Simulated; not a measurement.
hcp Cd was calculated with PBEsol (plane waves, PAW).

Settings: plane-wave cutoff 520 eV, 24×24×12 k mesh (along the axes of the cell as run), Fermi–Dirac smearing of the program's default width, scalar-relativistic PAW data made under PBE.

Computed at the level's own relaxed cell.

Hill averages of the elastic tensor: K = 57.3 GPa, G = 24.6 GPa. Volume 21.020 Å³/atom, mean atomic mass 112.411 u.

Problem. Work out the density, the sound velocities of a polycrystal and the elastic Debye temperature at this level.

Solution. ρ = 1.66054 × 112.411/21.020 = 8.880 g/cm³. v_l = √[(K + 4G/3)/ρ] = 3.185 km/s and v_t = √(G/ρ) = 1.664 km/s. The mean follows from 3/v_m³ = 1/v_l³ + 2/v_t³: v_m = 1.862 km/s. Θ_D = (ħ/k_B) v_m (6π²/V)^(1/3) = 76.38 K Å s/km × 1.862 × 1.4123 Å⁻¹ = 201 K, counting all atoms of the cell.
